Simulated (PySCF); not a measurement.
Several orderings of computed values.

Species are written as SMILES; each is one conformer at its optimised geometry, gas phase, non-relativistic unless stated; the electronic structure was computed with PySCF and density fitting.

The conformers computed, where there is a choice (atom-mapped SMILES and torsion angles):
- `[CH2:1]=[CH:2]/[N:3]=[CH:4]\[C:5](=[O:6])[OH:7]`: C1–C2–N3–C4 -152°, N3–C4–C5–O6 4°, H–O7–C5–C4 180°
- `[CH3:1][C:2](=[O:3])[O:4][CH2:5][C:6]#[N:7]`: C1–C2–O4–C5 180°, C2–O4–C5–C6 -177°
- `[CH3:1][C:2](=[O:3])[CH2:4][C:5]#[N:6]`: C1–C2–C4–C5 -52°
- `[OH:1][C:2]([F:3])([F:4])[F:5]`: H–O1–C2–F3 -60°
- `[O:1]=[C:2]=[P:3][C:4]([F:5])=[C:6]([F:7])[F:8]`: C2–P3–C4–F5 0°

Question: Rank by smallest rotational constant, highest first (GFN2-xTB).
A. `OC(F)(F)F`
B. `Cl/C=C/Cl`
C. `O=C=PC(F)=C(F)F`
D. `C=C/N=C\C(=O)O`
E. `C[C@@]1(C#N)CO1`
F. `CC(=O)OCC#N`
G. `CC(=O)CC#N`
H. `Cc1cocn1`

Answer: A (5.636 GHz), H (2.635 GHz), E (2.513 GHz), G (2.046 GHz), B (1.514 GHz), D (1.308 GHz), F (1.183 GHz), C (0.807 GHz).

Question: By how much do the two ends of that ranking differ?

Answer: By 4.829 GHz, between `OC(F)(F)F` and `O=C=PC(F)=C(F)F`.

Question: Rank by HOMO energy, highest first (CAM-B3LYP/def2-SVPD at GFN2-xTB geometries).
A. `C#C/P=C(\C)F`
B. `Cl/C=C/Cl`
C. `Cc1ccon1`
D. `C[C@@]1(C#N)CO1`
E. `Cc1cocn1`
F. `CC(=O)OCC#N`

Answer: A (-8.12 eV), E (-8.33 eV), B (-8.74 eV), C (-9.08 eV), F (-10.22 eV), D (-10.34 eV).

Question: Give the two extremes of that set in hartree.

Answer: `C[C@@]1(C#N)CO1`: -0.380 Eh; `C#C/P=C(\C)F`: -0.299 Eh.

Question: Rank by electronic spatial extent ⟨r²⟩ about the centre of nuclear charge, highest first (CAM-B3LYP/def2-SVPD at GFN2-xTB geometries).
A. `CC(=O)OCC#N`
B. `Cl/C=C/Cl`
C. `CC(=O)CC#N`
D. `C#C/P=C(\C)F`
E. `O1[C@@](C#N)(C)C1`

Answer: A (930 bohr²), D (747 bohr²), B (674 bohr²), C (594 bohr²), E (522 bohr²).

Question: Rank by lowest triplet excitation (Tamm–Dancoff), lowest first (TDA CAM-B3LYP/def2-SVPD at GFN2-xTB geometries).
A. `CC1=COC=N1`
B. `CC1=NOC=C1`
C. `CC1=CON=C1`
D. `CC(OCC#N)=O`
E. `CC(=O)CC#N`
F. `C#C/P=C(\C)F`
G. `C[C@@]1(C#N)CO1`

Answer: F (2.41 eV), E (3.94 eV), A (4.13 eV), C (4.24 eV), B (4.39 eV), D (5.48 eV), G (6.17 eV).

Question: By how much do the two ends of that ranking differ?

Answer: By 3.76 eV, between `C[C@@]1(C#N)CO1` and `C#C/P=C(\C)F`.

Question: Rank by HOMO–LUMO gap, highest first (CAM-B3LYP/def2-SVPD at GFN2-xTB geometries).
A. `CC(=O)CC#N`
B. `Cc1ccon1`
C. `CC(=O)OCC#N`
D. `Cl/C=C/Cl`
E. `C[C@@]1(C#N)CO1`
F. `C#C/P=C(\C)F`

Answer: E (11.40 eV), C (10.92 eV), B (9.87 eV), A (9.44 eV), D (9.13 eV), F (7.32 eV).

Question: By how much do the two ends of that ranking differ?

Answer: By 4.08 eV, between `C[C@@]1(C#N)CO1` and `C#C/P=C(\C)F`.

Question: Rank by dipole moment, highest first (CAM-B3LYP/def2-SVPD at GFN2-xTB geometries).
A. `N#CCOC(C)=O`
B. `Cl/C=C/Cl`
C. `C[C@@]1(C#N)CO1`
D. `C#C/P=C(\C)F`
E. `Cc1cocn1`
F. `C(CC(C)=O)#N`
G. `Cc1cnoc1`
H. `CC1=NOC=C1`

Answer: C (4.00 D), G (3.49 D), H (3.10 D), F (2.87 D), A (2.70 D), D (2.37 D), E (1.39 D), B (0.00 D).

Wall times with 6 to 12 atoms in the input: TDDFT CAM-B3LYP/def2-SVPD (8 runs), 4.8 to 47 s each; TDDFT B3LYP/def2-SVPD (3 runs), 7.6 to 47 s each. They ran on one thread of Intel Xeon 6975P-C or Intel Xeon Platinum 8375C (where recorded). Each time covers all that its run computed. Some hosts were shared with other jobs, which can slow a run.
